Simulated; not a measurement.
`FCC1CC1` + H₂O → `OC1CC1` + `CF` at 400 K and 1 bar (formal hydrolysis of a C–C bond).

Calculated with an electronic-structure code (gas phase, PBE0-D4/def2-TZVP geometries, no zero-point term in ΔE). CBS: MP2 limit from def2 TZ/QZ plus the TZ coupled-cluster correction, frozen cores. This one scheme is used for every species. Each species was taken in one conformer, which may not be the lowest.

| species | CCSD(T)/CBS energy (Eh) | H − E (kJ/mol) | S (J/(mol·K)) |
| --- | --- | --- | --- |
| `FCC1CC1` | -256.17913 | 296.5 | 331.7 |
| H₂O | -76.37941 | 69.8 | 198.6 |
| `OC1CC1` | -192.89809 | 248.6 | 300.9 |
| `CF` | -139.63461 | 117.5 | 234.3 |

H − E and S are ideal-gas, rigid-rotor, harmonic terms from PBE0-D4/def2-TZVP, for one conformer and one mirror image of each species. 1 Eh = 2625.50 kJ/mol, R = 8.31446 J/(mol·K).

Task: By hand: ΔE, ΔH, ΔS and ΔG.

Result: ΔE = (-192.89809) + (-139.63461) − (-256.17913) − (-76.37941) = 0.02584 Eh = 67.8 kJ/mol. Δ(H − E) = 248.6 + 117.5 − 296.5 − 69.8 = -0.2, so ΔH = 67.6 kJ/mol. ΔS = 300.9 + 234.3 − 331.7 − 198.6 = 4.9 J/(mol·K). ΔG = 67.6 − 400 × (4.9)/1000 = 65.6 kJ/mol.

Task: By hand: the equilibrium constant, and the temperature at which ΔG would vanish if ΔH and ΔS stayed fixed.

Result: log₁₀ K = −ΔG/(RT ln 10) = -8.6. ΔG = 0 at ΔH/ΔS = 13796 K, far beyond where these terms or the molecules hold.

The number of gas molecules stays the same, so ΔS is small and ΔH decides. A doubt of 5 kJ/mol in ΔE shifts log₁₀ K by 0.7 here. Other conformers and mirror images would add mixing entropy, several J/(mol·K) or more a flexible species. These are equilibria of isolated gas molecules and say nothing of rates. Largest T1 diagnostic: 0.009 (customary marks: 0.02 for closed shells, 0.045 for open ones).

Wall times of runs on species here (3 to 12 atoms): PBE0-D4/def2-TZVP relaxation (4 runs), 0.8 to 20 s each; PBE0-D4/def2-TZVP vibrational analysis (4 runs), 0.8 s to 2.2 min each. They ran on 2 to 4 threads of Arm Neoverse V1 or Intel Xeon Platinum 8488C (where recorded). Some hosts were shared, and the program was a development build.
